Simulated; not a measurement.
Computed with an electronic-structure code on PBE0-D4/def2-TZVP structures; ΔE is electronic, products minus reactants. CBS: MP2 limit from def2 TZ/QZ plus the TZ coupled-cluster correction, frozen cores. This one scheme is used for every species. Functionals use def2-TZVPP. One conformer a species, not always the lowest.

Reaction (substitution at a C–C bond): `CC(O)CF` + CH₃SH → `CSCF` + `CCO`

`CC(O)CF`:

Cartesian coordinates in Å:
```
C 0.405 0.537 -1.233
C 0.240 0.294 0.248
O 1.412 -0.336 0.719
C -0.967 -0.567 0.530
F -1.061 -0.781 1.899
H 0.530 -0.410 -1.764
H -0.461 1.061 -1.644
H 1.293 1.144 -1.412
H 0.097 1.255 0.765
H 1.266 -0.571 1.641
H -1.891 -0.082 0.201
H -0.864 -1.544 0.049
```

CH₃SH:

Z-matrix (Å, degrees):
```
C
S 1 1.806
H 1 1.089 2 111.5
H 1 1.089 2 111.5 3 -123.8
H 1 1.090 2 106.2 3 118.1
H 2 1.342 1 97.1 3 61.9
```

`CSCF`:

Z-matrix (Å, degrees):
```
C
S 1 1.799
H 1 1.091 2 111.0
H 1 1.090 2 110.8 3 122.9
H 1 1.090 2 106.9 3 -118.6
C 2 1.777 1 99.9 3 -61.6
F 6 1.381 2 113.2 1 -71.9
H 6 1.092 2 106.9 1 168.7
H 6 1.093 2 110.7 1 48.7
```

`CCO`:

Cartesian coordinates in Å:
```
C -0.739 0.089 -0.529
C 0.614 0.246 0.130
O 0.673 -0.345 1.412
H -0.762 0.600 -1.495
H -1.525 0.507 0.104
H -0.970 -0.966 -0.708
H 0.839 1.304 0.286
H 1.402 -0.158 -0.522
H 0.469 -1.279 1.322
```

Question: Is it downhill or uphill in electronic energy at CCSD(T)/CBS, and by how much? (Estimate.)

Answer: The calculation gave: Uphill: ΔE = +24.0 kJ/mol.

Question: What do these levels give: LDA (SPW92), r2SCANh-D4, ωB97X-V, RPA@PBE/def2-TZVPP, MP2/def2-SVP, CCSD(T)/def2-SVP? (Best estimate.)

Answer: Computed: LDA (SPW92) 22.5, r2SCANh-D4 20.8, ωB97X-V 23.1, RPA@PBE/def2-TZVPP 27.7, MP2/def2-SVP 37.2, CCSD(T)/def2-SVP 39.0 kJ/mol.

Question: What do rigid-rotor, harmonic-oscillator terms from PBE0-D4/def2-TZVP frequencies (298.15 K, 1 bar) make of the CCSD(T)/CBS value? (An estimate is asked.)

Answer: Computed: ΔZPE = +3.8 kJ/mol, ΔH = +28.1 kJ/mol, ΔS = 9 J/(mol·K), ΔG = +25.3 kJ/mol.

Largest T1 diagnostic among the species: 0.011.

Leaving LDA and LC-ωPBE aside and taking each functional with its dispersion term where it has one, the values, not all of them listed here, spread over 11.4 kJ/mol, from revPBE-D4 to BHLYP-D4. LDA lies +9.2 kJ/mol from PBE without D4. From BLYP to BHLYP (50 % exact exchange), in def2-TZVPP and without D4, ΔE moves by +11.2 kJ/mol. At CCSD(T), def2-SVP lies +15.0 kJ/mol from the extrapolated value and def2-TZVPP +2.6 kJ/mol.

Wall times of runs on species here (6 to 12 atoms): revPBE-D4/def2-TZVPP single point (4 runs), 0.3 to 2.6 s each; PBE-D4/def2-TZVPP single point (4 runs), 0.4 to 3.2 s each; BHLYP-D4/def2-TZVPP single point (4 runs), 0.4 to 3.5 s each; r2SCANh-D4/def2-TZVPP single point (4 runs), 0.65 to 6.5 s each; PBE0-D4/def2-TZVP relaxation (4 runs), 2.7 to 25 s each; PBE0-D4/def2-TZVP vibrational analysis (4 runs), 7.5 s to 2.3 min each. They ran on 2 to 4 threads of various Arm Neoverse and Intel Xeon processors (where recorded). Some hosts were shared, so the times are rough. The program was a development build.
